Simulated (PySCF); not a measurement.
Species: isobutyraldehyde, C4H8O.
SMILES with atom numbers: `[CH3:1][CH:2]([CH3:3])[CH:4]=[O:5]` (hydrogens: H6, H7, H8 on C1; H9 on C2; H10, H11, H12 on C3; H13 on C4)

Computed geometry: GFN2-xTB, gas phase.

Question: What internal coordinates does the optimisation give?

Answer: 
```
                  bond  length (bohr)   order
          C1–C2, C2–C3          2.891  single
                 C2–C4          2.844  single
                 C4=O5          2.264  double
C1–H6 and 5 like bonds          2.055  single
                 C2–H9          2.067  single
                C4–H13          2.097  single
```

Bonds in one row agree within 0.02 bohr and their mean is given. Orders are formal, as drawn. A selection of angles:
```
    angle  degrees
 C2–C1–H6    110.0
 C2–C1–H8    110.7
 H6–C1–H7    108.4
 H6–C1–H8    108.5
 C1–C2–C3    110.8
 C1–C2–C4    109.3
 C1–C2–H9    109.8
 C4–C2–H9    108.7
 C2–C4–O5    125.8
C2–C4–H13    113.2
O5–C4–H13    121.1
```

Torsions: C1–C2–C4–O5 122° (anticlinal). The mirror-image conformer, all signs reversed, is as good.

The C–C distances run from 1.505 Å (C2–C4, drawn single) to 1.530 Å (C2–C3, drawn single), a spread of 0.025 Å.

Point group: near Cs, missed by 0.10 Å at most; the miss may be what the optimiser left on a soft mode. No GFN2-xTB frequencies stand behind this structure, so it isn't proved a minimum. One conformer, not necessarily the lowest.

Cost: the B3LYP/pcJ-1 indirect spin-spin coupling run behind this (13 atoms in its input) took 18 s of wall time on one thread (processor not recorded).
